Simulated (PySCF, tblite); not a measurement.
Isomers of C6H9 (doublet state). All values are computed: GFN2-xTB (tblite) harmonic vibrations without scaling, gas phase. Against measured fundamentals such values can be off by several per cent, at times by over 20. One conformer each. Open shells enter through the occupations alone, without spin polarisation, and single modes of such species can be off by tens of per cent.

Electronic energies: B3LYP/pcH-1 single points on the GFN2-xTB geometries (PySCF, gas phase).

| SMILES | electronic energy, lowest = 0 (kJ/mol) |
| --- | --- |
| [CH]=C=C(C)CC | 41.4 |
| CC1=C[C@H](C)[CH]1 | 41.3 |
| CC(C)[C@@H]1[C]=C1 | 227.4 |
| CC=[C]/C=C\C | 19.9 |
| [CH2]/C=C\CC=C | 0.0 |

Task: How do GFN2-xTB zero-point energies change the relative energies?

Result: 
```
            SMILES  ZPE (kJ/mol)  of it from modes above 1550 cm⁻¹  electronic (kJ/mol)  with ZPE, lowest = 0 (kJ/mol)  lowest mode (cm⁻¹)  rings
    [CH2]/C=C\CC=C         329.4                             175.4                  0.0                            0.0                  41      0
      CC=[C]/C=C\C         327.5                             173.6                 19.9                           18.0                  87      0
CC1=C[C@H](C)[CH]1         332.1                             173.3                 41.3                           44.0                   8      1
     [CH]=C=C(C)CC         328.4                             176.4                 41.4                           40.4                  27      0
CC(C)[C@@H]1[C]=C1         332.6                             174.5                227.4                          230.6                  53      1
```

The zero-point energies span 5.1 kJ/mol, from `CC=[C]/C=C\C` to `CC(C)[C@@H]1[C]=C1`. The lowest isomer stays, but the order above it changes.

Task: And how do the electronic energies of GFN2-xTB itself compare?

Result: `[CH2]/C=C\CC=C` 23.2; `CC=[C]/C=C\C` 19.5; `CC1=C[C@H](C)[CH]1` 0.0; `[CH]=C=C(C)CC` 23.1; `CC(C)[C@@H]1[C]=C1` 203.3 kJ/mol, lowest = 0. Against the energies above, taken from the same isomer `[CH2]/C=C\CC=C`, the largest difference is 64.5 kJ/mol.

Task: What do entropy and thermal enthalpy add at 298.15 K and 1 bar (rigid rotor, harmonic oscillator, one conformer each)?

Result: 
```csv
SMILES,point group,symmetry number,S (J/(mol K)),H − H(0) (kJ/mol),ZPE + H − H(0) − TS (kJ/mol)
[CH2]/C=C\CC=C,C1,1,359.1,21.80,244.1
CC=[C]/C=C\C,C1,1,370.5,23.73,240.7
[CH]=C=C(C)CC,C1,1,380.0,24.46,239.6
CC(C)[C@@H]1[C]=C1,C1,1,351.8,21.74,249.5
```

S holds R ln(2S + 1) for the spin.

Not tabulated: `CC1=C[C@H](C)[CH]1` (lowest mode only 8 cm⁻¹).

Wall time of the runs with 15 atoms in the input: PySCF (5 runs), 69 to 94 s each. They ran on one thread of various AMD EPYC and Intel Xeon processors. The hosts were shared with other jobs.
